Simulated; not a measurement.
These are the program with frozen-core SC-NEVPT2@CASSCF(6e,6o)/cc-pVTZ // B3LYP-D3(BJ)/def2-TZVP values and carry that method's errors.

Input:
```yaml
crystal:
  periodic: [false, false, false]
  atoms:
    - { symbol: C, position_ang: [1.304923, 0.264658, 0.461541] }
    - { symbol: C, position_ang: [-0.000014, -0.000003, 0.000004] }
    - { symbol: C, position_ang: [-0.494432, -1.319649, 0.003231] }
    - { symbol: C, position_ang: [-0.81051, 1.05499, -0.464759] }
    - { symbol: H, position_ang: [1.700711, 1.270463, 0.46611] }
    - { symbol: H, position_ang: [1.940508, -0.531973, 0.821709] }
    - { symbol: H, position_ang: [0.113053, -2.141066, 0.356155] }
    - { symbol: H, position_ang: [-1.492639, -1.54124, -0.347197] }
    - { symbol: H, position_ang: [-0.447857, 2.073177, -0.474465] }
    - { symbol: H, position_ang: [-1.813743, 0.870645, -0.82233] }
basis:
  gaussian: { orbitals: cc-pVTZ }
correlation:
  method: sc_nevpt2
  active_space: { window: { electrons: 6, orbitals: 6 } }
magnetization:
  spin_polarized: false
  initial_magnetization: 2
```

Output:

```
WARN dft: RAYON_NUM_THREADS=2 ignored (pool sized by the plan → 2); use --threads N
Functional definition: HF
1162 factors; integrals over basis functions are off by at most 8.9e-4 eV
mean field evaluation 1: about -4213.3390 eV, gradient 2.7e1 eV
mean field evaluation 2: about -4213.3426 eV, gradient 2.7e1 eV
mean field evaluation 4: about -4215.5833 eV, gradient 3.4e0 eV
mean field evaluation 8: about -4215.6159 eV, gradient 9.9e-2 eV
mean field -4215.61590954 eV, -154.9210272285 hartree, gradient 1.1e-6 eV, S^2 2.000000; 0 other end points of the search recorded, 0 dependent functions left out
reference -4215.61590954 eV, -154.9210272285 hartree; 16, 14 occupied and 188, 190 virtual orbitals, 1162 factors
state -4217.27465645 eV, -154.9819850531 hartree
state -4217.27465645 eV, -154.9819850531 hartree; corrected -4232.67871879 eV, -155.5480739027 hartree
Total energy: -4232.67871879 eV, -155.5480739027 hartree
```
